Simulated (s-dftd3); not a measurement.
CHCl3, triplet, at the geometry of the source list (a higher spin typed on purpose: for a closed-shell molecule this is an excited state); D3(zero) for wb97x (s-dftd3 1.4.0).

s-dftd3 was given this input:
```
$ s-dftd3 mol.xyz --zero wb97x --json dftd3.json --noedisp --grad

# file mol.xyz
5

Cl    -0.80000000     1.48110000    -0.43510000
C      0.00290000     0.00110000     0.11580000
Cl    -0.90250000    -1.42970000    -0.40560000
Cl     1.66890000    -0.06370000    -0.48340000
H      0.03060000     0.01120000     1.20840000
```

It wrote (shortened):

```
-----------------------------------
 s i m p l e   D F T - D 3  v1.4.0
-----------------------------------

Zero (Chai-Head-Gordon) damping: wb97x-D3(0)
--------------------
  s6         1.0000
  s8         1.0000
  s9         0.0000
 rs6         1.2810
 rs8         1.0940
 alp        14.0000
--------------------

Dispersion energy:      -3.5917600078170E-04 Eh

Gradient norm:           4.5651955877849E-04 Eh/a0
--------------------------------------------------
     #    Z           dE/dx      dE/dy      dE/dz
--------------------------------------------------
     1   17 Cl    1.118E-04 -2.071E-04  5.930E-05
     2    6 C    -7.135E-08 -2.735E-08 -2.838E-06
     3   17 Cl    1.262E-04  1.999E-04  5.519E-05
     4   17 Cl   -2.334E-04  8.895E-06  6.606E-05
     5    1 H    -4.500E-06 -1.655E-06 -1.777E-04
--------------------------------------------------

Virial:
--------------------------------------------------
      component           x          y          z
--------------------------------------------------
          x      -1.121E-03  1.352E-07  1.429E-05
          y       1.352E-07 -1.121E-03  5.166E-06
          z       1.429E-05  5.166E-06 -5.579E-04
--------------------------------------------------

[Info] JSON dump of results written to 'dftd3.json'
```
